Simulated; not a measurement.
in.yaml

```yaml
crystal:
  periodic: [false, false, false]
  atoms:
    - {symbol: Mg, position_ang: [-0.735151, 0.000000, 1.278173]}
    - {symbol: Mg, position_ang: [0.731014, 0.000000, -1.394292]}
    - {symbol: H, position_ang: [0.099775, 0.000000, 2.800043]}
basis:
  gaussian: {orbitals: 6-31G}
correlation: {method: sc_nevpt2, electrons: outside_noble_gas, active_space: {window: {electrons: 3, orbitals: 3}}}
magnetization: {spin_polarized: true, initial_magnetization: 1}
```

```sh
$ dft run in.yaml --threads 1 --pin off --events-out ev --progress --plain --max-ram 2393MiB
```

(1) How does this run end?

Results:

(1) Refused. The input was made wrong on purpose (active space on unrestricted orbitals), so the run isn't a sound calculation of what was asked.
```
Error: invalid value for `correlation.active_space`: it starts from restricted Hartree–Fock orbitals; set hamiltonian.xc: hf without magnetization.spin_polarized
```

Cost: the calculation behind this (3 atoms in its input) lasted 0.03 s of wall time on one thread of Arm Neoverse V1. The host was shared, and the program was a development build.
